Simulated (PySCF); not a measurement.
These 6 structures share the formula C6H5F. Method: PySCF 2.14.0, PBE0-D3(BJ)/def2-SVP geometry optimisation, gas phase. Energies are electronic, without zero-point or thermal terms, for one conformer each. No frequencies were run at this level. Point groups hold within 0.08 Å.

**Question.** Order them by energy at this level, lowest first, and give relative energies in kJ/mol.
A. `FC1=C[C@@H]2C=C[C@H]12`
B. `CC#CC1(F)C=C1`
C. `Fc1ccccc1`
D. `C(/C#CC=C)=C/F`
E. `CC#CC1=C(F)C1`
F. `C=C=CC#CCF`

**Answer.** C (0.0), D (319.4), A (323.7), F (398.9), B (428.5), E (433.7).

As drawn, the lowest has an aromatic ring, which the highest lacks; the highest has a three-membered ring, a C≡C bond and a C=C bond outside aromatic rings, which the lowest lacks. Neighbours about 10 kJ/mol apart or less (C=CC#C/C=C\F and FC1=C[C@@H]2C=C[C@H]12; CC#CC1(F)C=C1 and CC#CC1=C(F)C1) can change places with a better method, another conformer or zero-point energy.

| SMILES | E (Eh) | E rel (kJ/mol) | dipole (D) | point group | A, B, C (MHz) |
| --- | --- | --- | --- | --- | --- |
| Fc1ccccc1 | -330.88282 | 0.0 | 1.35 | C2v | 5684, 2571, 1770 |
| C=CC#C/C=C\F | -330.76118 | 319.4 | 0.99 | Cs | 7022, 1149, 987.2 |
| FC1=C[C@@H]2C=C[C@H]12 | -330.75952 | 323.7 | 1.28 | C1 | 6133, 2476, 2035 |
| C=C=CC#CCF | -330.73087 | 398.9 | 2.24 | Cs | 15071, 838.3, 802.7 |
| CC#CC1(F)C=C1 | -330.71959 | 428.5 | 2.38 | – | 6347, 1457, 1287 |
| CC#CC1=C(F)C1 | -330.71763 | 433.7 | 1.80 | – | 8743, 1081, 974.0 |

**Question.** How do the relative energies change in single points at PBE0/pcSseg-1 (no added dispersion term) on the same geometries?

**Answer.** 
```json
{"SMILES": "Fc1ccccc1", "PBE0-D3(BJ)/def2-SVP (kJ/mol)": "0.0", "PBE0/pcSseg-1 (kJ/mol)": "0.0", "shift": "0.0"}
{"SMILES": "C=CC#C/C=C\\F", "PBE0-D3(BJ)/def2-SVP (kJ/mol)": "319.4", "PBE0/pcSseg-1 (kJ/mol)": "301.9", "shift": "-17.5"}
{"SMILES": "FC1=C[C@@H]2C=C[C@H]12", "PBE0-D3(BJ)/def2-SVP (kJ/mol)": "323.7", "PBE0/pcSseg-1 (kJ/mol)": "322.9", "shift": "-0.8"}
{"SMILES": "C=C=CC#CCF", "PBE0-D3(BJ)/def2-SVP (kJ/mol)": "398.9", "PBE0/pcSseg-1 (kJ/mol)": "377.3", "shift": "-21.6"}
{"SMILES": "CC#CC1(F)C=C1", "PBE0-D3(BJ)/def2-SVP (kJ/mol)": "428.5", "PBE0/pcSseg-1 (kJ/mol)": "412.7", "shift": "-15.8"}
{"SMILES": "CC#CC1=C(F)C1", "PBE0-D3(BJ)/def2-SVP (kJ/mol)": "433.7", "PBE0/pcSseg-1 (kJ/mol)": "426.5", "shift": "-7.2"}
```

Each column counts from its own lowest isomer. The order is unchanged; the largest shift is 21.6 kJ/mol.

Wall time of the runs with 12 atoms in the input: PBE0/pcSseg-1 NMR shielding (6 runs), 9.5 to 17 s each; PBE0-D3(BJ)/def2-SVP geometry optimisation (6 runs), 25 to 65 s each. They ran on one thread of various Arm Neoverse and Intel Xeon processors (where recorded). This isn't a like-for-like benchmark. Some hosts were shared with other jobs, which can slow a run.
